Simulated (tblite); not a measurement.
A geometry optimisation, step by step.

Compound: C₅H₅O (doublet state).
Bonds: C1–C2 (double), C2–C3, C3–C4, C4–C5 (double), C5–O6 (double). Hydrogens: H7, H8 on C1; H9, H10 on C3; H11 on C4.
Bond orders are those of one Lewis drawing.

Computed with GFN2-xTB (tblite), gas phase: L-BFGS steps from a force-field or distance-geometry start until the largest atomic force falls under 0.01 eV/Å. 10 of its 94 geometries are shown.

Step 0: E = -466.5049 eV, largest atomic force 2.151 eV/Å
```
atom  x, y, z in Å  |  force x, y, z in eV/Å
C1      2.043    0.275    1.034   -1.969  -0.492  -0.714
C2      0.997   -0.207    0.407    0.811   0.052   0.616
C3     -0.159   -0.771   -0.273    0.694   0.172   0.559
C4     -1.013    0.352   -0.810   -1.075   0.183   0.004
C5     -2.271    0.502   -0.515   -0.132   0.092  -0.079
O6     -3.414    0.643   -0.277    0.754  -0.145  -0.051
H7      3.042    0.013    0.728    0.316   0.053   0.134
H8      1.916    0.962    1.875    0.295  -0.071  -0.194
H9      0.164   -1.399   -1.112    0.002  -0.082  -0.160
H10    -0.741   -1.409    0.411    0.177   0.167  -0.070
H11    -0.558    1.041   -1.495    0.128   0.072  -0.045
```

Step 10: E = -466.5840 eV, largest atomic force 0.170 eV/Å
```
atom  x, y, z in Å  |  force x, y, z in eV/Å
C1      2.003    0.266    1.024    0.008   0.016   0.008
C2      1.000   -0.257    0.415    0.034   0.049  -0.061
C3     -0.152   -0.767   -0.272    0.091   0.047   0.030
C4     -1.029    0.363   -0.833    0.004  -0.014   0.090
C5     -2.273    0.514   -0.524   -0.017  -0.007   0.046
O6     -3.405    0.616   -0.241    0.146  -0.042  -0.013
H7      3.037    0.010    0.781   -0.089  -0.057   0.070
H8      1.936    0.993    1.839   -0.086  -0.029  -0.144
H9      0.151   -1.387   -1.135   -0.062   0.020   0.088
H10    -0.726   -1.399    0.419   -0.011   0.039  -0.131
H11    -0.536    1.051   -1.499   -0.017  -0.022   0.017
```

Step 21: E = -466.6827 eV, largest atomic force 0.207 eV/Å
```
atom  x, y, z in Å  |  force x, y, z in eV/Å
C1      1.952    0.247    0.997    0.013   0.013   0.096
C2      1.087   -0.417    0.318    0.054  -0.083  -0.010
C3     -0.138   -0.751   -0.336   -0.018  -0.009  -0.010
C4     -0.958    0.482   -0.804   -0.032  -0.167  -0.063
C5     -2.196    0.516   -0.440    0.035   0.045  -0.042
O6     -3.289    0.426   -0.028    0.097   0.110  -0.013
H7      2.929   -0.171    1.218   -0.024   0.072   0.005
H8      1.785    1.232    1.433    0.002   0.028  -0.076
H9      0.063   -1.358   -1.229   -0.029   0.006   0.033
H10    -0.754   -1.335    0.355    0.020  -0.061  -0.082
H11    -0.477    1.132   -1.510   -0.119   0.045   0.163
```

Step 31: E = -466.7235 eV, largest atomic force 0.227 eV/Å
```
atom  x, y, z in Å  |  force x, y, z in eV/Å
C1      1.921    0.248    0.982   -0.071   0.015  -0.019
C2      1.105   -0.496    0.318    0.096  -0.041   0.043
C3     -0.114   -0.803   -0.375   -0.002   0.013   0.042
C4     -0.943    0.440   -0.785    0.032  -0.084   0.039
C5     -2.165    0.524   -0.375   -0.113   0.190  -0.050
O6     -3.273    0.540    0.005    0.201  -0.044  -0.016
H7      2.872   -0.116    1.361   -0.145   0.018  -0.093
H8      1.726    1.293    1.230    0.012   0.032  -0.015
H9      0.093   -1.405   -1.266    0.057   0.131  -0.129
H10    -0.739   -1.415    0.277   -0.065  -0.079   0.096
H11    -0.478    1.193   -1.398   -0.001  -0.152   0.101
```

Step 41: E = -466.7632 eV, largest atomic force 0.108 eV/Å
```
atom  x, y, z in Å  |  force x, y, z in eV/Å
C1      1.838    0.280    0.940   -0.025  -0.002  -0.019
C2      1.086   -0.589    0.355    0.042   0.000   0.071
C3     -0.106   -0.887   -0.397    0.024  -0.024   0.018
C4     -0.905    0.389   -0.697   -0.039   0.051  -0.038
C5     -2.118    0.571   -0.295   -0.059   0.057  -0.017
O6     -3.230    0.693    0.045    0.087  -0.053   0.035
H7      2.742   -0.022    1.448    0.050   0.056   0.016
H8      1.638    1.353    0.978   -0.003  -0.041   0.001
H9      0.164   -1.361   -1.346   -0.015  -0.024   0.003
H10    -0.724   -1.580    0.179   -0.072  -0.010  -0.068
H11    -0.380    1.156   -1.237    0.011  -0.010  -0.003
```

Step 52: E = -466.7715 eV, largest atomic force 0.041 eV/Å
```
atom  x, y, z in Å  |  force x, y, z in eV/Å
C1      1.813    0.276    0.934    0.010   0.009   0.012
C2      1.069   -0.629    0.392   -0.040   0.008   0.004
C3     -0.109   -0.898   -0.401    0.012   0.010  -0.014
C4     -0.881    0.399   -0.697    0.011  -0.017  -0.005
C5     -2.085    0.584   -0.272    0.012   0.011  -0.008
O6     -3.188    0.679    0.103   -0.008  -0.002   0.029
H7      2.711    0.031    1.483   -0.009  -0.026  -0.007
H8      1.603    1.346    0.894   -0.018   0.020   0.001
H9      0.186   -1.351   -1.352    0.005  -0.016  -0.015
H10    -0.770   -1.595    0.118    0.016  -0.001   0.014
H11    -0.343    1.160   -1.228    0.010   0.005  -0.012
```

Step 62: E = -466.7728 eV, largest atomic force 0.034 eV/Å
```
atom  x, y, z in Å  |  force x, y, z in eV/Å
C1      1.800    0.282    0.938    0.021  -0.023   0.007
C2      1.058   -0.620    0.390   -0.008  -0.007   0.006
C3     -0.111   -0.900   -0.409    0.010   0.023  -0.021
C4     -0.878    0.400   -0.716    0.014  -0.027   0.016
C5     -2.072    0.589   -0.265    0.017  -0.003   0.001
O6     -3.166    0.673    0.138   -0.025   0.013   0.014
H7      2.696    0.024    1.486   -0.015   0.011   0.000
H8      1.596    1.353    0.901   -0.010   0.015   0.009
H9      0.191   -1.362   -1.354    0.002   0.007  -0.026
H10    -0.773   -1.596    0.111   -0.002   0.020   0.011
H11    -0.337    1.161   -1.246   -0.004  -0.028  -0.017
```

Step 72: E = -466.7757 eV, largest atomic force 0.070 eV/Å
```
atom  x, y, z in Å  |  force x, y, z in eV/Å
C1      1.766    0.291    0.960    0.037  -0.053  -0.026
C2      1.055   -0.611    0.371   -0.006  -0.033   0.028
C3     -0.101   -0.913   -0.441    0.001   0.054  -0.011
C4     -0.877    0.378   -0.756    0.030  -0.007   0.026
C5     -2.034    0.602   -0.228    0.034   0.038  -0.016
O6     -3.095    0.722    0.245   -0.043  -0.002   0.011
H7      2.655    0.039    1.525   -0.053  -0.004  -0.036
H8      1.551    1.360    0.939   -0.034   0.024   0.010
H9      0.205   -1.375   -1.384    0.031   0.006   0.018
H10    -0.764   -1.606    0.081    0.030  -0.017   0.019
H11    -0.355    1.115   -1.337   -0.027  -0.007  -0.023
```

Step 83: E = -466.7790 eV, largest atomic force 0.010 eV/Å
```
atom  x, y, z in Å  |  force x, y, z in eV/Å
C1      1.731    0.297    0.981   -0.004  -0.004   0.005
C2      1.054   -0.612    0.364    0.003  -0.003  -0.008
C3     -0.087   -0.924   -0.464    0.001   0.003  -0.002
C4     -0.880    0.353   -0.789    0.010   0.000  -0.003
C5     -1.988    0.632   -0.190   -0.010   0.003   0.000
O6     -3.010    0.806    0.350   -0.005   0.002   0.005
H7      2.626    0.058    1.538    0.004   0.002  -0.003
H8      1.466    1.355    1.005   -0.010  -0.001  -0.001
H9      0.242   -1.374   -1.405    0.002  -0.005  -0.001
H10    -0.739   -1.636    0.047    0.001   0.005   0.005
H11    -0.410    1.046   -1.462    0.008  -0.002   0.003
```

Step 93: E = -466.7794 eV, largest atomic force 0.005 eV/Å
```
atom  x, y, z in Å  |  force x, y, z in eV/Å
C1      1.725    0.297    0.981    0.000  -0.004   0.002
C2      1.064   -0.614    0.349   -0.003  -0.002  -0.003
C3     -0.087   -0.927   -0.465    0.002   0.001   0.000
C4     -0.874    0.353   -0.791   -0.003  -0.001   0.001
C5     -1.981    0.637   -0.191   -0.004   0.000   0.001
O6     -3.002    0.816    0.349    0.004  -0.001  -0.001
H7      2.638    0.071    1.514    0.000   0.001   0.000
H8      1.427    1.345    1.038   -0.001   0.004  -0.001
H9      0.230   -1.386   -1.406    0.001  -0.001  -0.001
H10    -0.736   -1.631    0.060    0.000   0.001   0.001
H11    -0.400    1.042   -1.464    0.003   0.001   0.000
```

Problem. Summarise the path.

Solution. The energy falls by 0.2745 eV from step 0 to step 93; nine tenths of that is first reached at step 36. It rises by more than 0.2 meV at step 76. The largest force goes from 2.151 to 0.005 eV/Å. Among the bonds C3–C4 changes most, from 1.509 to 1.538 Å; the atoms move by 0.549 Å rms after alignment.

What follows is the cost of the whole relaxation. Time: 0.38 s. Hardware: one thread of an AMD EPYC 7B13, shared host.
